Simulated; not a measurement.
Reaction (formal exchange of groups at a C–O bond): `C#COC=O` + `N=CCl` → `C#CC(=N)Cl` + `O=CO`

Isolated molecules relaxed with PBE0-D4/def2-TZVP; ΔE leaves out vibrations. CCSD(T)/CBS adds triple-zeta CCSD(T) − MP2 to the extrapolated MP2 energy (def2 sets, frozen cores). This one scheme is used for every species. DFT in def2-TZVPP. HSE06 is defined as in plane-wave codes. One conformer a species, not always the lowest.

`C#COC=O`:

```xyz
7

C     0.745   -0.854    1.560
C     0.024   -0.570    0.650
O    -0.814   -0.318   -0.322
C    -0.502    0.703   -1.193
O     0.467    1.375   -1.133
H     1.394   -1.097    2.365
H    -1.313    0.761   -1.927
```

`N=CCl`:

Z-matrix (Å, degrees):
```
C
N 1 1.247
Cl 1 1.729 2 121.0
H 1 1.091 2 128.0 3 180.0
H 2 1.019 1 110.5 3 -180.0
```

`C#CC(=N)Cl`:

Cartesian coordinates in Å:
```
C -1.327 -1.197 -0.791
C -0.517 -0.460 -0.301
C 0.421 0.424 0.301
N 1.609 0.535 -0.080
Cl -0.279 1.339 1.636
H -2.038 -1.855 -1.234
H 2.131 1.215 0.468
```

`O=CO`:

```xyz
5

O    -0.442    0.418   -1.189
C     0.272    0.177   -0.263
O    -0.114   -0.408    0.874
H     1.347    0.402   -0.218
H    -1.063   -0.590    0.796
```

```tsv
level	ΔE (kJ/mol)	difference from CCSD(T)/CBS
B97M-V	-111.6	-2.2
HSE06-D4	-106.1	3.3
ωB97M-V	-102.5	6.9
PBE-QIDH	-108.6	0.8
r2SCAN0	-107.0	2.4
CCSD/def2-SVP	-104.4	5.0
SCS-MP2/def2-TZVPP	-111.3	-1.9
CCSD/def2-TZVPP	-105.2	4.2
HF/def2-QZVPP	-94.3	15.1
CCSD/CBS(def2)	-106.4	3.0
CCSD(T)/CBS	-109.4	0
```

Largest T1 diagnostic among the species: 0.016.

In def2-TZVPP, CCSD(T) changes the Hartree–Fock value by −12.8 kJ/mol (the triples alone add −3.0 kJ/mol) and MP2 changes it by −21.0 kJ/mol. Leaving LDA and LC-ωPBE aside and taking each functional with its dispersion term where it has one, the values, not all of them listed here, spread over 12.1 kJ/mol, from B97M-V to ωB97X-V.

CCSD(T)/CBS has its own doubt, a few kJ/mol and more with outer-core shells, so smaller differences from it don't rank the levels.

Wall times of runs on species here (5 to 7 atoms): LC-wPBE/def2-TZVPP single point (4 runs), 1.2 to 4.8 s each on 2 threads; wB97X-V/def2-TZVPP single point (4 runs), 3.2 to 12 s each on 2 threads; MP2/def2-QZVPP single point, 17 s on 2 threads; CCSD(T)/def2-QZVPP single point (2 runs), 11 s to 8 min each on 2 threads, plus one NVIDIA H100 GPU for one of the runs. They ran on various AMD EPYC and Arm Neoverse processors (where recorded). Some hosts and some GPUs were shared, and the program was a development build.
